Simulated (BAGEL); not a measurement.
# CH3O2S− (SMILES [CH2-][SH](=O)=O) at RI-MP2/6-311+G(d,p) (density fitting with qzvpp-jkfit)

Aim: the energy change on altering one bond length of CH3O2S− at RI-MP2/6-311+G** (density fitting with qzvpp-jkfit), from 2 runs. 

Program for the calculation: BAGEL 1.2.2.

1 further run of the same task is left out (set aside as unsound or not needed). Runs told in other sessions of the task aren't counted.

### Step 1. The system as given

CH3O2S−: 7 atoms, total charge -1, spin state singlet. As SMILES, `[CH2-][SH](=O)=O`. The coordinates come from a GFN2-xTB relaxation. This is one conformer, not always the lowest.

Bond lengths: C1–S2 1.704 Å, S2–O3 1.467 Å, S2–O4 1.469 Å, C1–H5 1.087 Å, C1–H6 1.088 Å, S2–H7 1.461 Å. Angles: C1–S2–O3 115.9°, C1–S2–O4 116.9°, O3–S2–O4 116.6°, C1–S2–H7 102.4°, O3–S2–H7 100.4°, O4–S2–H7 100.1°, S2–C1–H5 106.9°, S2–C1–H6 106.9°, H5–C1–H6 110.3°.

### Step 2. The energy at RI-MP2/6-311+G(d,p) (density fitting with qzvpp-jkfit)

input.json

```json
{ "bagel": [

{
  "title": "molecule",
  "basis": "6-311+gss.json",
  "df_basis": "qzvpp-jkfit",
  "angstrom": "true",
  "geometry": [
    { "atom": "C", "xyz": [   -0.346750,    1.029390,   -0.259990 ] },
    { "atom": "S", "xyz": [    0.249720,   -0.499120,    0.200810 ] },
    { "atom": "O", "xyz": [    1.198800,   -1.122900,   -0.728230 ] },
    { "atom": "O", "xyz": [   -0.686800,   -1.399610,    0.886000 ] },
    { "atom": "H", "xyz": [   -0.137750,    1.143770,   -1.320870 ] },
    { "atom": "H", "xyz": [   -1.420590,    1.015950,   -0.086170 ] },
    { "atom": "H", "xyz": [    1.143370,   -0.167480,    1.308450 ] }
  ]
},
{
  "title": "hf",
  "charge": -1
},
{
  "title": "mp2",
  "charge": -1,
  "ncore": 8
}

]}
```

The basis set 6-311+G** is read from a file made from the Basis Set Exchange's data (not shown).

On the command line:

```sh
$ BAGEL_NUM_THREADS=1 BAGEL input.json > input.out
```

Log:

```text
* using 1 threads per process

  ===============================================================
  ===============================================================

  *** Geometry ***

  { "atom" : "C", "xyz" : [     -0.655263,      1.945265,     -0.491310 ] },
  { "atom" : "S", "xyz" : [      0.471902,     -0.943200,      0.379476 ] },
  { "atom" : "O", "xyz" : [      2.265404,     -2.121973,     -1.376155 ] },
  { "atom" : "O", "xyz" : [     -1.297864,     -2.644880,      1.674297 ] },
  { "atom" : "H", "xyz" : [     -0.260310,      2.161412,     -2.496083 ] },
  { "atom" : "H", "xyz" : [     -2.684526,      1.919867,     -0.162838 ] },
  { "atom" : "H", "xyz" : [      2.160656,     -0.316491,      2.472612 ] },

  Number of auxiliary basis functions:      411

  Since a DF basis is specified, we compute 2- and 3-index integrals:
    o Being stored without compression. Storage requirement is 0.043 GB

  Number of basis functions:      114
  Number of electrons      :       41

    * METHOD: MOLECULE                             0.20

  *** RHF ***

  === Nuclear Repulsion ===
   184.8361977215

      * DIIS with orbital gradients will be used.

  === RHF iteration (6-311+gss.json) ===
      0       -586.34926670          0.02924714           0.08
      1       -586.60044115          0.02186529           0.08
      2       -586.80222991          0.00247502           0.08
      3       -586.80567977          0.00107939           0.08
      4       -586.80651334          0.00017242           0.08
      5       -586.80656336          0.00007038           0.08
      6       -586.80657075          0.00003294           0.08
      7       -586.80657244          0.00001039           0.08
      8       -586.80657255          0.00000542           0.08
      9       -586.80657257          0.00000135           0.08
     10       -586.80657257          0.00000055           0.08
     11       -586.80657257          0.00000026           0.08
     12       -586.80657257          0.00000007           0.07
     13       -586.80657257          0.00000003           0.07
     14       -586.80657257          0.00000001           0.07
     15       -586.80657257          0.00000001           0.08
    * SCF iteration converged.

    * Permanent dipole moment:
           (   -0.026701,    -0.029860,    -0.109663) a.u.

    * METHOD: HF                                   1.40

  *** RHF ***

  === Nuclear Repulsion ===
   184.8361977215

      * DIIS with orbital gradients will be used.

  === RHF iteration (6-311+gss.json) ===
      0       -586.80657257          0.00000000           0.07
    * SCF iteration converged.

    * Permanent dipole moment:
           (   -0.026701,    -0.029860,    -0.109663) a.u.

  === DF-MP2 calculation ===

    * freezing 8 orbitals
    * 3-index integral transformation done
    * assembly done

      MP2 correlation energy:   -0.7179142201      0.06

      MP2 total energy:       -587.5244867905

    * METHOD: MP2                                  0.23

  ===============================================================
```

It took 2 s on 1 thread of Arm Neoverse V1, shared host; peak memory 0.13 GiB.

### Step 3. The distorted shape at the same level

input.json

```json
{ "bagel" : [

{
  "title" : "molecule",
  "basis" : "6-311+gss.json",
  "df_basis" : "qzvpp-jkfit",
  "angstrom" : true,
  "geometry" : [
    { "atom" : "C", "xyz" : [      -0.378100,       1.012233,      -0.100858 ] },
    { "atom" : "S", "xyz" : [       0.218370,      -0.516277,       0.359942 ] },
    { "atom" : "O", "xyz" : [       1.167450,      -1.140057,      -0.569098 ] },
    { "atom" : "O", "xyz" : [      -0.718150,      -1.416767,       1.045132 ] },
    { "atom" : "H", "xyz" : [      -0.137750,       1.143770,      -1.320870 ] },
    { "atom" : "H", "xyz" : [      -1.451940,       0.998793,       0.072962 ] },
    { "atom" : "H", "xyz" : [       1.112020,      -0.184637,       1.467582 ] }
  ]
},

{
  "title" : "hf",
  "charge" : -1
},

{
  "title" : "mp2",
  "charge" : -1,
  "ncore" : 8
}

]}
```

The basis set 6-311+G** is read from a file made from the Basis Set Exchange's data (not shown).

On the command line:

```sh
$ BAGEL_NUM_THREADS=1 BAGEL input.json > input.out
```

Log:

```text
* using 1 threads per process

  ===============================================================
  ===============================================================

  *** Geometry ***

  { "atom" : "C", "xyz" : [     -0.714505,      1.912843,     -0.190594 ] },
  { "atom" : "S", "xyz" : [      0.412659,     -0.975622,      0.680192 ] },
  { "atom" : "O", "xyz" : [      2.206161,     -2.154395,     -1.075439 ] },
  { "atom" : "O", "xyz" : [     -1.357107,     -2.677302,      1.975013 ] },
  { "atom" : "H", "xyz" : [     -0.260310,      2.161412,     -2.496083 ] },
  { "atom" : "H", "xyz" : [     -2.743769,      1.887445,      0.137878 ] },
  { "atom" : "H", "xyz" : [      2.101413,     -0.348913,      2.773328 ] },

  Number of auxiliary basis functions:      411

  Since a DF basis is specified, we compute 2- and 3-index integrals:
    o Being stored without compression. Storage requirement is 0.043 GB

  Number of basis functions:      114
  Number of electrons      :       41

    * METHOD: MOLECULE                             0.20

  *** RHF ***

  === Nuclear Repulsion ===
   184.1813148583

      * DIIS with orbital gradients will be used.

  === RHF iteration (6-311+gss.json) ===
      0       -586.33385201          0.02906140           0.08
      1       -586.57962252          0.02214406           0.08
      2       -586.78872392          0.00245104           0.08
      3       -586.79234516          0.00114084           0.08
      4       -586.79327463          0.00018690           0.08
      5       -586.79333711          0.00007688           0.08
      6       -586.79334594          0.00003804           0.08
      7       -586.79334788          0.00001217           0.08
      8       -586.79334801          0.00000587           0.07
      9       -586.79334804          0.00000161           0.07
     10       -586.79334804          0.00000083           0.07
     11       -586.79334804          0.00000033           0.08
     12       -586.79334804          0.00000011           0.07
     13       -586.79334804          0.00000006           0.07
     14       -586.79334804          0.00000003           0.08
     15       -586.79334804          0.00000001           0.07
     16       -586.79334804          0.00000001           0.08
    * SCF iteration converged.

    * Permanent dipole moment:
           (   -0.025801,    -0.001743,    -0.189562) a.u.

    * METHOD: HF                                   1.46

  *** RHF ***

  === Nuclear Repulsion ===
   184.1813148583

      * DIIS with orbital gradients will be used.

  === RHF iteration (6-311+gss.json) ===
      0       -586.79334804          0.00000000           0.07
    * SCF iteration converged.

    * Permanent dipole moment:
           (   -0.025801,    -0.001743,    -0.189562) a.u.

  === DF-MP2 calculation ===

    * freezing 8 orbitals
    * 3-index integral transformation done
    * assembly done

      MP2 correlation energy:   -0.7197036614      0.06

      MP2 total energy:       -587.5130517036

    * METHOD: MP2                                  0.24

  ===============================================================
```

Run time: 2 s. Hardware: 1 thread of Arm Neoverse V1, shared host; peak memory 0.13 GiB.

### Step 4. What came out

Level: RI-MP2/6-311+G** (density fitting with qzvpp-jkfit), 8 core orbitals frozen.

```
                                                         quantity          value
                                        first shape: total energy  -587.52449 Eh
         first shape: correlation energy (8 core orbitals frozen)     -717.9 mEh
                                    distorted shape: total energy  -587.51305 Eh
     distorted shape: correlation energy (8 core orbitals frozen)     -719.7 mEh
energy change with the C1–H5 bond stretched from 1.087 to 1.250 Å       0.311 eV
```

In words: With the C1–H5 bond stretched from 1.087 to 1.250 Å the energy rises by 0.31 eV (30.0 kJ/mol). The first shape isn't relaxed at this level, so the change isn't measured from a minimum.
